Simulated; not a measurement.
Input for the program: R-wB97X-V/def2-TZVPP on CH4 (SMILES C).

Input:
```yaml
crystal:
  periodic: [false, false, false]
  atoms:
    - {symbol: C, position_ang: [0.00000000, 0.00000000, 0.00000000]}
    - {symbol: H, position_ang: [-0.71002263, -0.27341369, -0.77939259]}
    - {symbol: H, position_ang: [0.12630460, 1.08176828, 0.01282702]}
    - {symbol: H, position_ang: [-0.37572555, -0.33314761, 0.96653142]}
    - {symbol: H, position_ang: [0.95944358, -0.47520698, -0.19996584]}
basis:
  gaussian:
    orbitals: def2-TZVPP
hamiltonian:
  xc: {name: wB97X-V}
accuracy: high
relax: {f_tol: 0.0005, max_steps: 60}
scf: {lower_state_search: off}
output: {forces: true}
```

Program output:

```
WARN dft: RAYON_NUM_THREADS=1 ignored (pool sized by the plan → 1); use --threads N
Functional definition: wB97X-V
these checks for a lower state are left out or cut short: stability, starts, cluster_reference, orbital_swaps, neighbouring_geometries, increment
integrals: 0.10 GiB planned
1615 factors; integrals over basis functions are off by at most 1.8e-9 eV
integrals: 0.18 GiB planned
235 factors; integrals over basis functions are off by at most 1.0e-9 eV
mean field: 0.35 GiB planned
mean field evaluation 1: about -1100.4991 eV, gradient 3.1e1 eV
mean field evaluation 2: about -1101.5991 eV, gradient 2.0e1 eV
mean field evaluation 4: about -1102.5051 eV, gradient 1.2e-1 eV
mean field evaluation 8: about -1102.5099 eV, gradient 1.8e-3 eV
mean field evaluation 16: about -1102.5099 eV, gradient 1.8e-8 eV
mean field -1102.50990406 eV, -40.5164916663 hartree, gradient 1.8e-8 eV, S^2 0.000000; 0 other end points of the search recorded, 0 dependent functions left out
the calculation of the forces begins
reference -1102.50990392 eV, -40.5164916611 hartree; 5, 5 occupied and 82, 82 virtual orbitals, 1615 factors
relax step   1: F+E_penalty+E_count = -1102.50990406 eV  Δ(F+E_penalty+E_count) = +0.000e0 eV  max|allowed force component| = 3.920e-2 eV/Å  Δτ_max = 0.0000 Å  (13 SCF iters, accepted)
these checks for a lower state are left out or cut short: stability, starts, cluster_reference, orbital_swaps, neighbouring_geometries, increment
integrals: 0.10 GiB planned
1615 factors; integrals over basis functions are off by at most 1.8e-9 eV
integrals: 0.18 GiB planned
235 factors; integrals over basis functions are off by at most 1.0e-9 eV
mean field: 0.35 GiB planned
mean field -1102.50998781 eV, -40.5164947439 hartree, gradient 1.9e-8 eV, S^2 0.000000; 0 other end points of the search recorded, 0 dependent functions left out
the calculation of the forces begins
reference -1102.50998767 eV, -40.5164947387 hartree; 5, 5 occupied and 82, 82 virtual orbitals, 1615 factors
relax step   2: F+E_penalty+E_count = -1102.50998781 eV  Δ(F+E_penalty+E_count) = -8.374e-5 eV  max|allowed force component| = 1.026e-2 eV/Å  Δτ_max = 0.0008 Å  (14 SCF iters, accepted)
these checks for a lower state are left out or cut short: stability, starts, cluster_reference, orbital_swaps, neighbouring_geometries, increment
integrals: 0.10 GiB planned
1615 factors; integrals over basis functions are off by at most 1.8e-9 eV
integrals: 0.18 GiB planned
235 factors; integrals over basis functions are off by at most 1.0e-9 eV
mean field: 0.35 GiB planned
mean field -1102.50999398 eV, -40.5164949707 hartree, gradient 2.7e-8 eV, S^2 0.000000; 0 other end points of the search recorded, 0 dependent functions left out
the calculation of the forces begins
reference -1102.50999384 eV, -40.5164949655 hartree; 5, 5 occupied and 82, 82 virtual orbitals, 1615 factors
relax step   3: F+E_penalty+E_count = -1102.50999398 eV  Δ(F+E_penalty+E_count) = -6.172e-6 eV  max|allowed force component| = 1.810e-5 eV/Å  Δτ_max = 0.0003 Å  (13 SCF iters, accepted)
Total energy: -1102.50999384 eV, -40.5164949655 hartree
Atom 0 at     0.000000    -0.000000     0.000000 Å, force     0.000000    -0.000000     0.000000 eV/Å
Atom 1 at    -0.710766    -0.273700    -0.780208 Å, force    -0.000012    -0.000005    -0.000013 eV/Å
Atom 2 at     0.126437     1.082900     0.012840 Å, force     0.000002     0.000018     0.000000 eV/Å
Atom 3 at    -0.376119    -0.333496     0.967543 Å, force    -0.000006    -0.000006     0.000016 eV/Å
Atom 4 at     0.960447    -0.475704    -0.200175 Å, force     0.000016    -0.000008    -0.000003 eV/Å
Dipole moment:     0.000000    -0.000000     0.000000 e Å
Checks for a lower state left out: stability, starts, cluster_reference, orbital_swaps, neighbouring_geometries, increment
```

Self-consistency was reached.

Cost: about 11 core-seconds (a rough figure).
